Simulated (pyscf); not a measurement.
Structures and frequencies: ωB97X-D3(BJ)/def2-SVP in PySCF.

**Question.** Estimate by transition-state theory (the high-pressure limit) the rate constant of `[CH3][CH2][SH]` → `[CH2]=[CH][SH]` + `[H][H]` (singlet surface; C–H, C–H, H–S broken, H–S, H–H formed) at 900 K, with ωB97M-D3(BJ)/def2-TZVP energies (ideal gas, 1 atm, RRHO with modes under 100 cm⁻¹ raised to 100, one conformer, R ln 2 for chiral ones without a mode under 150 cm⁻¹; no tunnelling).

**Answer.** The electronic barrier is 98.1 kcal/mol and the thermal terms add -6.5, so ΔG‡ = 91.6 kcal/mol. With k_BT/h = 1.88e+13 s⁻¹ and RT = 1.788 kcal/mol, k = 1.1e-09 s⁻¹. Wigner's tunnelling factor for 1042i cm⁻¹ would be 1.12. A shift of 1 kcal/mol in the barrier changes k by a factor 1.7. The same reactants have a lower exit, to H₂S + H₂C=CH₂ (barrier +74.7 kcal/mol at ωB97M-D3(BJ)/def2-TZVP, against +98.1 kcal/mol here). This is the saddle that the search found; another between the same sides may lie lower. One closed-shell reference is unstable to symmetry breaking; treat the single-reference values with care.
